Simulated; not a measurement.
in.yaml

```yaml
crystal:
  periodic: [false, false, false]
  atoms:
    - {symbol: Al, position_ang: [0.000000, 0.000000, 0.558367]}
    - {symbol: Ga, position_ang: [0.000000, 0.000000, -2.698633]}
    - {symbol: H, position_ang: [0.000000, 0.000000, 2.140267]}
basis:
  gaussian: {orbitals: def2-SVP}
magnetization: {spin_polarized: false, initial_magnetization: 3}
correlation: {method: mp2, electrons: valence}
accuracy: high
output: {forces: true}
```

```sh
$ dft run in.yaml --threads 1 --pin off --events-out ev --progress --plain --max-ram 2393MiB
```

Problem. Roughly how long does this take on 1 thread of Arm Neoverse V2, shared host, and how much host memory?

Solution. 11 s wall and 0.19 GiB.

```
893 factors; integrals over basis functions are off by at most 2.6e-8 eV
mean field evaluation 1: about -58920.1225 eV, gradient 5.6e0 eV
mean field evaluation 2: about -58920.1403 eV, gradient 5.6e0 eV
mean field evaluation 4: about -58920.8352 eV, gradient 2.0e0 eV
mean field evaluation 8: about -58920.8969 eV, gradient 2.1e-1 eV
mean field evaluation 16: about -58920.8980 eV, gradient 3.4e-3 eV
mean field evaluation 32: about -58921.0647 eV, gradient 1.3e-7 eV
mean field evaluation 64: about -58921.0439 eV, gradient 6.9e-1 eV
mean field evaluation 96: about -58920.2405 eV, gradient 5.6e-1 eV
mean field evaluation 128: about -58921.0619 eV, gradient 2.4e-1 eV
mean field evaluation 160: about -58920.1554 eV, gradient 4.4e-1 eV
mean field evaluation 192: about -58920.5694 eV, gradient 2.5e-2 eV
mean field evaluation 224: about -58920.9582 eV, gradient 4.7e-1 eV
mean field -58921.06470124 eV, -2165.3091896384 hartree, gradient 2.4e-8 eV, S^2 3.750000; 19 other end points of the search recorded, 0 dependent functions left out
mean field evaluation 256: about -58921.1647 eV, gradient 1.3e-1 eV
mean field evaluation 288: about -58920.7303 eV, gradient 4.2e-3 eV
mean field evaluation 320: about -58920.3182 eV, gradient 4.3e-1 eV
14 core orbitals not correlated: weight in the atoms' cores, before any rotation towards them, 1.000 or more for the frozen orbitals, at most 0.000 for the correlated occupied ones
reference -58921.06470124 eV, -2165.3091896384 hartree; 10, 7 occupied and 31, 34 virtual orbitals, 893 factors
second order -5.90172763 eV of doubles, -0.04882020 eV of singles
the calculation of the forces begins
mean field evaluation 352: about -58921.0361 eV, gradient 2.0e-1 eV
Total energy: -58927.01524907 eV, -2165.5278682378 hartree
Atom 0 at     0.000000     0.000000     0.558367 Å, force    -0.000000    -0.000000    -1.013766 eV/Å
Atom 1 at     0.000000     0.000000    -2.698633 Å, force     0.000000     0.000000     1.085930 eV/Å
Atom 2 at     0.000000     0.000000     2.140267 Å, force     0.000000     0.000000    -0.072164 eV/Å
Dipole moment:     0.000000     0.000000    -0.303062 e Å
```

Forces (eV/Å):
```
Al   0.000  0.000 -1.014
Ga   0.000  0.000  1.086
H    0.000  0.000 -0.072
```
